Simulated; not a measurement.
# Molecular dynamics of CHOS, charge -1

Input:

```yaml
crystal:
  periodic: [false, false, false]
  atoms:
    - { symbol: O, position_ang: [-1.332382, -0.150909, -0.295108] }
    - { symbol: C, position_ang: [-0.111722, 0.076026, -0.045679] }
    - { symbol: S, position_ang: [1.156632, -1.043894, 0.533547] }
    - { symbol: H, position_ang: [0.287473, 1.118777, -0.192761] }
total_charge: -1
basis:
  gaussian: { orbitals: "6-31G" }
hamiltonian:
  xc: pbe
  dispersion: d4
md:
  timestep: 1.0
  n_steps: 300
  ensemble: nve
  temperature: 300.0
  initial_velocities: maxwell_boltzmann
  seed: 801946
scf:
  lower_state_search: "off"
```

Command:

```bash
$ dft run input.yaml --threads 1 --pin off --max-ram 2048MiB --backend cpu --events-out ev --progress --plain --runs-dir out
```

It starts from a relaxed structure.

Output, in part (step lines, the closing report, with atoms numbered from 0; the dipole of an ion depends on the origin):

```
md step     0: t =     0.00 fs  T =   300.0 K  F+E_penalty+E_count = -13926.81033800 eV  E_kin = 0.077556 eV  conserved = -13926.73278200 eV  (14 SCF iters)
[... lines left out ...]
Total energy: -13926.78553425 eV, -511.7999284693 hartree
Atom 0 at    -1.334239    -0.158321    -0.298022 Å, force     0.990809     0.294895     0.384694 eV/Å
Atom 1 at    -0.098035     0.084234    -0.029211 Å, force    -1.193479    -0.269127    -0.754433 eV/Å
Atom 2 at     1.152257    -1.043168     0.530762 Å, force     0.164988    -0.014952     0.172887 eV/Å
Atom 3 at     0.292986     1.115518    -0.254159 Å, force     0.037682    -0.010816     0.196852 eV/Å
Dipole moment:     0.034544     0.332054    -0.075751 e Å
```

The steps, from the saved trajectory:

```tsv
time (fs)	T (K)	potential energy less start (eV)	conserved less start (meV/atom)
0	300	0.000	0.00
10	69	0.060	0.12
20	274	0.007	0.03
30	59	0.063	0.14
40	221	0.021	0.09
50	50	0.065	0.17
60	175	0.033	0.12
70	82	0.057	0.17
80	149	0.039	0.12
90	145	0.041	0.11
100	136	0.043	0.11
110	226	0.019	0.03
120	119	0.047	0.09
130	262	0.010	0.02
140	90	0.055	0.09
150	260	0.010	0.05
160	36	0.069	0.15
170	248	0.014	0.07
180	9	0.076	0.20
190	230	0.018	0.09
200	22	0.073	0.18
210	225	0.020	0.09
220	86	0.056	0.11
230	226	0.019	0.06
240	142	0.041	0.08
250	209	0.024	0.03
260	181	0.031	0.07
270	144	0.041	0.08
280	196	0.027	0.08
290	79	0.058	0.15
300	206	0.025	0.10
```

All steps were run. The conserved energy stayed within 0.2 meV per atom of its start (net change 0.098 meV per atom), so the integration is sound. Over the second half the temperature averaged 0.50 of the 300 K drawn at the start: a run that starts near a minimum puts about half its kinetic energy into the potential. A run of 0.3 ps of so small a system gives no equilibrium averages. Limits of this set-up: no polarisation functions, an anion without diffuse functions.

The same pairs are bonded in the first frame and the last. Pairs count as bonded within 1.25 times the sum of covalent radii (0.12 Å more for H–H).

Last frame:

```xyz
4
Properties=species:S:1:pos:R:3
O -1.334 -0.158 -0.298
C -0.098 0.084 -0.029
S 1.152 -1.043 0.531
H 0.293 1.115 -0.254
```

Time of the run: 110 s on 1 thread of Intel(R) Xeon(R) 6975P-C (Granite Rapids), on a shared host, peak memory 0.094 GiB.
